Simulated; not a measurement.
Reaction: CH6OSi (methoxysilane, SMILES CO[SiH3]) → H3SiO (SMILES [SiH3][O], doublet) + CH3 (SMILES [CH3], doublet) (the C-O bond breaks)
Each species at its own B3LYP-D3(BJ)/def2-TZVP minimum.

Total energies in hartree. UHF or UKS for unpaired electrons; spin-orbit terms are left out. Cores are frozen in correlated methods. No relativity.

| species | HF/cc-pV(T+d)Z | CCSD(T)/cc-pV(T+d)Z | HF/cc-pV(Q+d)Z | CCSD(T)/cc-pV(Q+d)Z | CCSD(T)/cc-pV(D+d)Z | CCSDT(Q)/cc-pV(D+d)Z |
|---|---|---|---|---|---|---|
| 1: CH6OSi (methoxysilane, SMILES CO[SiH3]) | -405.24271 | -405.84373 | -405.25597 | -405.89319 | -405.67372 | -405.67543 |
| 2: H3SiO (SMILES [O][SiH3], doublet) | -365.56711 | -365.92715 | -365.57757 | -365.96269 | -365.80851 | -365.80990 |
| 3: CH3 (SMILES [CH3], doublet) | -39.57748 | -39.76098 | -39.58026 | -39.77245 | -39.71583 | -39.71634 |

Task: Work out the bond dissociation energy (electronic) in kJ/mol: take Hartree-Fock from cc-pV(Q+d)Z, extrapolate the CCSD(T) correlation energy as X^-3 (X = 3, 4), and add CCSDT(Q) - CCSD(T) in cc-pV(D+d)Z. 1 hartree = 2625.5 kJ/mol.

Result: 
Species 1: correlation (64·(-0.63722) - 27·(-0.60102))/37 = -0.66364; step -0.00171; E1 = -405.25597 + (-0.66364) + (-0.00171) = -405.92132
Species 2: correlation (64·(-0.38512) - 27·(-0.36004))/37 = -0.40342; step -0.00139; E2 = -365.57757 + (-0.40342) + (-0.00139) = -365.98238
Species 3: correlation (64·(-0.19219) - 27·(-0.18350))/37 = -0.19853; step -0.00051; E3 = -39.58026 + (-0.19853) + (-0.00051) = -39.77930
-1·E1 +1·E2 +1·E3 = 0.15964 hartree = 419.1 kJ/mol.
